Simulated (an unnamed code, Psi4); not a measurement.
Species: C2H2O, net charge 0, singlet state. SMILES: C#CO
Coordinates optimised at B3LYP-D3(BJ)/def2-TZVP (unnamed code):
```xyz
5

C      1.3080    -0.1153    -0.1364
C      0.1216    -0.0059    -0.0156
O     -1.1689     0.1846     0.0722
H      2.3584    -0.2191    -0.2392
H     -1.5848    -0.5301     0.5735
```
Charge 0, spin multiplicity 1.

Wanted: enthalpy of formation at 298 K, in kcal/mol. Conventions: six Cartesian d functions in 6-31G* and its kin unless marked 5d; no spin-orbit coupling; non-relativistic; no dispersion term unless named; UHF or UKS for open shells. Ab initio and DFT rows: single points at B3LYP-D3(BJ) geometries (unnamed code), with unscaled harmonic terms from B3LYP/6-31G* (unnamed code) at its own minima, enthalpies of formation by atomisation with measured atoms.

```tsv
species	coefficient	E at wB97X-D/6-31G* (Psi4), Eh	E at wB97M-V/def2-TZVPD (unnamed code), Eh	H(298 K) - E, kcal/mol
C#CO	+1	-152.47710	-152.55456	22.74
C atom	-2	-37.83024	-37.84643	-
H atom	-2	-0.50061	-0.49411	-
O atom	-1	-75.03624	-75.07806	-
```

The atoms take no thermal term, since their enthalpies of formation at 0 K are used: the result is the sum of coefficient times E, plus the molecule's thermal term, plus number times (enthalpy of formation minus H(298) - H(0)) over the atoms. Measured values of the atoms (G2/97 table in ASE), kcal/mol:

```
atom  number  enthalpy of formation of the gas at 0 K  H(298) - H(0) of the element's standard state
----  ------  ---------------------------------------  ---------------------------------------------
C          2                                   169.98                                           0.25
H          2                                    51.63                                           1.01
O          1                                    58.99                                           1.04
```

Measured values: Active Thermochemical Tables 1.112 (ions: stationary electron), as tabulated in the package chemicals; they hold spin-orbit and core effects, anharmonicity.  Value to compare with, the measured value: 22.2 kcal/mol. 1 Eh = 627.5095 kcal/mol.

Question: Work the quantity out at each level, and compare with the measured value.

Answer: 
- wB97X-D/6-31G*: the sum of coefficient times E is -0.77916 Eh, or -488.93 kcal/mol; the thermal terms add 22.74; the atoms' measured terms add 498.65. Result: 32.5 kcal/mol. Its error against the measured value is 10.3 kcal/mol.
- wB97M-V/def2-TZVPD: the sum of coefficient times E is -0.79542 Eh, or -499.13 kcal/mol; the thermal terms add 22.74; the atoms' measured terms add 498.65. Result: 22.3 kcal/mol. Its error against the measured value is 0.1 kcal/mol.
